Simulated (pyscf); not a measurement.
## Four-centre exchange: Cl–SiH₂–Cl (SMILES Cl[SiH2]Cl) + H₂ (SMILES [H][H]) -> Cl–SiH₂–Cl (SMILES Cl[SiH2]Cl) + H₂ (SMILES [H][H])

Gas phase, singlet surface, charge 0. Bonds broken: Si2–H6, H4–H7. Bonds formed: Si2–H4, H6–H7. Optimised with ωB97X-D3(BJ)/def2-SVP in PySCF.

Transition state (Å):

```xyz
7

Cl     0.7427     0.0992     1.3859
Si    -0.7678    -0.2288     0.0183
Cl    -0.9300    -1.9813    -1.0600
H     -1.5694     1.1643    -0.6165
H     -1.9309    -0.3690     0.9326
H      0.2549     0.3452    -1.1699
H     -0.6567     0.9628    -1.0705
```

One imaginary mode, 1710i cm⁻¹; descent along it reached the two sides named.

```json
[
 {"bond": "Si2–H6", "change": "breaks", "reactant side (Å)": "1.479", "saddle": "1.669", "product side": "4.0"},
 {"bond": "H4–H7", "change": "breaks", "reactant side (Å)": "0.760", "saddle": "1.039", "product side": "3.5"},
 {"bond": "Si2–H4", "change": "forms", "reactant side (Å)": "4.1", "saddle": "1.728", "product side": "1.479"},
 {"bond": "H6–H7", "change": "forms", "reactant side (Å)": "2.8", "saddle": "1.106", "product side": "0.760"}
]
```

Electronic energies relative to the separated reactants (kcal/mol):

| level | barrier | reaction energy | reverse barrier |
|---|---|---|---|
| ωB97X-D3(BJ)/def2-TZVP | 65.8 | 0.0 | 65.8 |
| PBE/def2-TZVP | 57.3 | 0.0 | 57.3 |
| r²SCAN/def2-TZVP | 60.1 | 0.0 | 60.1 |
| B3LYP-D3(BJ)/def2-TZVP | 64.4 | 0.0 | 64.4 |
| PBE0-D3(BJ)/def2-TZVP | 60.0 | 0.0 | 60.0 |
| M06-2X/def2-TZVP | 68.3 | 0.0 | 68.3 |
| ωB97M-D3(BJ)/def2-TZVP | 65.0 | 0.0 | 65.0 |
| HF/def2-TZVP | 82.8 | 0.0 | 82.8 |

With ωB97M-D3(BJ)/def2-TZVP energies and thermal terms (ideal gas, 1 atm, RRHO with modes under 100 cm⁻¹ raised to 100, one conformer, R ln 2 for chiral ones without a mode under 150 cm⁻¹), in kcal/mol:

| T (K) | ΔH‡ | ΔG‡ | ΔH | ΔG |
|---|---|---|---|---|
| 298 | 65.9 | 73.7 | 0.0 | 0.0 |
| 600 | 64.9 | 82.1 | 0.0 | 0.0 |
| 900 | 64.6 | 90.8 | 0.0 | 0.0 |
| 1200 | 64.7 | 99.5 | 0.0 | 0.0 |

At the saddle there is also a short H–Si contact that neither side keeps. The same reactants have a lower exit, to H₃Si–Cl + HCl (barrier +51.3 kcal/mol at ωB97M-D3(BJ)/def2-TZVP, against +65.0 kcal/mol here). This is the saddle that the search found; another between the same sides may lie lower.
